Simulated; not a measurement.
**SiH3 (silyl radical): levels of theory compared**

Aim: a comparison of 6 runs (UHSE06/3-21G, U-wB97M-V/6-31G*, UBHLYP/6-31G*, UBLYP/6-31G*, UCCSDT(Q)/6-31G*, UCCSDT/6-31G*) of SiH3 (silyl radical). 

The results are computed with an electronic-structure code.

53 further runs of the same task are left out: 53 set aside as unsound or not needed.

## (1) The structure to begin with

SiH3: 4 atoms, total charge 0, spin state doublet. As SMILES, `[SiH3]`. The H2–Si1 distance was set to 2.972 Å, away from the relaxed value. At this shape a bond of the SMILES string is far longer than usual.

Bond lengths: Si1–H3 1.486 Å, Si1–H4 1.486 Å. Angles: H3–Si1–H4 111.2°.

## (2) A single-point energy at UHSE06/3-21G (run 1)

Contents of molecule.yaml:

```yaml
crystal:
  periodic: [false, false, false]
  atoms:
    - symbol: Si
      position_ang: [0.028408, -0.719106, -1.451971]
    - symbol: H
      position_ang: [0.559150, 0.665300, 1.123900]
    - symbol: H
      position_ang: [-0.489412, -2.093856, -1.227811]
    - symbol: H
      position_ang: [-0.894262, 0.071044, -2.307931]
basis:
  gaussian: {orbitals: 3-21G.json}
magnetization: {spin_polarized: true, initial_magnetization: 1}
hamiltonian: {xc: hse06}
accuracy: high
```

The basis set 3-21G is read from a file made from the Basis Set Exchange's data (not shown).

Launch:

```console
$ dft run molecule.yaml --threads 1 --pin off --max-ram 3480MiB --events-out events.jsonl --progress --plain --runs-dir runs
```

Output:

```text
Warning: RAYON_NUM_THREADS=1 ignored (pool sized by the plan → 1); use --threads N
Functional definition: HSE06
  name "HSE06"
  parameter a = 0.25
  parameter omega = 0.11/bohr
  exchange = pbe_x - a*pbe_x_sr(omega) + a*exact_x_sr(omega)
  correlation = pbe_c
369 factors; integrals over basis functions are off by at most 4.2e-9 eV
69 factors; integrals over basis functions are off by at most 2.2e-9 eV
mean field evaluation 1: about -7875.1796 eV, gradient 3.2e0 eV
mean field evaluation 2: about -7875.3586 eV, gradient 3.3e0 eV
mean field evaluation 4: about -7875.6423 eV, gradient 9.0e-1 eV
mean field evaluation 8: about -7875.6939 eV, gradient 1.5e-2 eV
mean field evaluation 16: about -7875.6939 eV, gradient 1.2e-5 eV
mean field evaluation 32: about -7875.4572 eV, gradient 3.0e-7 eV
mean field -7875.69388464 eV, -289.4264119235 hartree, gradient 3.3e-8 eV, S^2 1.129690; 2 other end points of the search recorded, 0 dependent functions left out
reference -7875.69388716 eV, -289.4264120159 hartree; 9, 8 occupied and 10, 11 virtual orbitals, 369 factors
Total energy: -7875.69388716 eV, -289.4264120159 hartree
```

Run time: 2.6 s. Hardware: 1 thread of Arm Neoverse V1, shared host; peak memory 0.11 GiB.

## (3) The energy at U-wB97M-V/6-31G(d) (spherical functions) (run 2)

Contents of job.yaml:

```yaml
crystal:
  periodic: [false, false, false]
  atoms:
    - symbol: Si
      position_ang: [0.028408, -0.719106, -1.451971]
    - symbol: H
      position_ang: [0.559150, 0.665300, 1.123900]
    - symbol: H
      position_ang: [-0.489412, -2.093856, -1.227811]
    - symbol: H
      position_ang: [-0.894262, 0.071044, -2.307931]
basis:
  gaussian:
    orbitals: 6-31G_st_-spherical.json
magnetization:
  spin_polarized: true
  initial_magnetization: 1
hamiltonian:
  xc: {name: wB97M-V}
accuracy: high
```

The basis set 6-31G* is read from a file made from the Basis Set Exchange's data (not shown).

Launch:

```console
$ dft run job.yaml --threads 1 --pin off --max-ram 3480MiB --events-out events.jsonl --progress --plain --runs-dir runs
```

Output (excerpt; [...] marks lines left out):

```text
Warning: RAYON_NUM_THREADS=1 ignored (pool sized by the plan → 1); use --threads N
Functional definition: wB97M-V
  name "wB97M-V"
[...]
  gx(w, u) = 1 - cx + cx01*u + cx10*w
  gss(w, u) = css00 + css04*u^4 + css10*w + css20*w^2 + css43*w^4*u^3
  gos(w, u) = cos00 + cos10*w + (cos20 + cos21*u)*w^2 + (cos60 + cos61*u)*w^6
[...]
      + integral(e_c_pw_mod_opposite_spin*gos(b97_w_opposite, b97_u_opposite)) + vv10(b, c)
448 factors; integrals over basis functions are off by at most 3.8e-9 eV
185 factors; integrals over basis functions are off by at most 2.1e-9 eV
[...]
mean field -7919.74834740 eV, -291.0453835689 hartree, gradient 2.6e-8 eV, S^2 0.927890; 2 other end points of the search recorded, 0 dependent functions left out
reference -7919.74835098 eV, -291.0453837003 hartree; 9, 8 occupied and 15, 16 virtual orbitals, 448 factors
Total energy: -7919.74835098 eV, -291.0453837003 hartree
```

It took 28 s on 1 thread of Arm Neoverse V1, shared host; peak memory 0.37 GiB.

Runs 3 to 5 aren't shown in full; the table further down has their settings and results.

## (4) The energy at UCCSDT/6-31G(d) (spherical functions) (run 6)

Contents of in.yaml:

```yaml
crystal:
  periodic: [false, false, false]
  atoms:
    - symbol: Si
      position_ang: [0.028408, -0.719106, -1.451971]
    - symbol: H
      position_ang: [0.559150, 0.665300, 1.123900]
    - symbol: H
      position_ang: [-0.489412, -2.093856, -1.227811]
    - symbol: H
      position_ang: [-0.894262, 0.071044, -2.307931]
basis:
  gaussian: {orbitals: 6-31G_st_-spherical.json}
magnetization: {spin_polarized: true, initial_magnetization: 1}
correlation: {method: ccsdt, frozen_orbitals: {H: 0, Si: 5}}
accuracy: high
scf: {omitted_lower_state_checks: [cluster_reference, increment]}
```

The basis set 6-31G* is read from a file made from the Basis Set Exchange's data (not shown).

Launch:

```console
$ dft run in.yaml --threads 1 --pin off --max-ram 3480MiB --events-out events.jsonl --progress --plain --runs-dir runs
```

Output:

```text
Warning: RAYON_NUM_THREADS=1 ignored (pool sized by the plan → 1); use --threads N
[... 14 lines left out ...]
5 core orbitals not correlated: weight in the atoms' cores, before any rotation towards them, 1.000 or more for the frozen orbitals, at most 0.000 for the correlated occupied ones
[... 58 lines left out ...]
Total energy: -7907.26511140 eV, -290.5866331072 hartree
Checks for a lower state left out: cluster_reference, increment
```

Wall time 2.1 s (1 thread of Arm Neoverse V1, shared host).

## (5) Overview of the runs

```
run                                   level  frozen core orbitals  energy (Eh)   ⟨S²⟩  wall time
  1                            UHSE06/3-21G                     –  -289.426412  1.130      2.6 s
  2  U-wB97M-V/6-31G* (spherical functions)                     –  -291.045384  0.928       28 s
  3     UBHLYP/6-31G* (spherical functions)                     –  -291.084397  1.081      3.9 s
  4      UBLYP/6-31G* (spherical functions)                     –  -291.080643  0.941      2.2 s
  5  UCCSDT(Q)/6-31G* (spherical functions)                     5  -290.586834  1.287      3.3 s
  6     UCCSDT/6-31G* (spherical functions)                     5  -290.586633  1.287      2.1 s
```

## (6) Outcome

| quantity | value |
| --- | --- |
| run 6: total energy | -290.58663 Eh |
| run 6: correlation energy (5 core orbitals frozen) | -87.2 mEh |
| run 6: ⟨S²⟩ of the reference determinant | 1.287 |
| run 6: T1 diagnostic | 0.068 |

In words: Totals of different functionals can't be ranked against each other. Spin contamination of the reference: run 5 ⟨S²⟩ = 1.29, run 6 ⟨S²⟩ = 1.29, run 1 ⟨S²⟩ = 1.13, run 3 ⟨S²⟩ = 1.08, run 4 ⟨S²⟩ = 0.94, run 2 ⟨S²⟩ = 0.93. All runs together took 42 s, the longest 28 s.
